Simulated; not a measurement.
in.yaml

```yaml
crystal:
  periodic: [false, false, false]
  atoms:
    - {symbol: Ga, position_ang: [0.000000, -0.179040, 1.166689]}
    - {symbol: P, position_ang: [0.000000, 1.060966, -0.874147]}
    - {symbol: P, position_ang: [0.000000, -0.679126, -1.835334]}
    - {symbol: H, position_ang: [0.000000, 0.651058, 2.557459]}
basis:
  gaussian: {orbitals: def2-SVP}
magnetization: {spin_polarized: true, initial_magnetization: 0}
hamiltonian: {xc: hf}
charge: 1
output: {forces: true, orbitals: {seedname: orbitals}}
```

```sh
$ dft run in.yaml --threads 1 --pin off --events-out ev --progress --plain --max-ram 2393MiB
```

Problem. How does this run end?

Solution. Refused. The input was made wrong on purpose (unknown input key), so the run isn't a sound calculation of what was asked.
```
Error: YAML parse error: error: line 12 column 1: unknown field `charge`, expected one of crystal, accuracy, basis, kpoints, hamiltonian, magnetization, projection, total_charge, correlation, batch, efield, external_charges, scf, relax, neb, saddle, md, ramp, phonons, dielectric, real_time, elastic, magnetic_configurations, gw, evaluate, workflow, output, checkpoint, execution
  --> <input>:12:1
   |
10 | magnetization: {spin_polarized: true, initial_magnetization: 0}
11 | hamiltonian: {xc: hf}
12 | charge: 1
   | ^ unknown field `charge`, expected one of crystal, accuracy, basis, kpoints, hamiltonian, magnetization, projection, total_charge, correlation, batch, efield, external_charges, scf, relax, neb, saddle, md, ramp, phonons, dielectric, real_time, elastic, magnetic_configurations, gw, evaluate, workflow, output, checkpoint, execution
13 | output: {forces: true, orbitals: {seedname: orbitals}}
   |
```

Time and hardware: the calculation behind this (4 atoms in its input) lasted 0.03 s of wall time on one thread of Arm Neoverse V2. The host was shared with other jobs. The program was a development build.
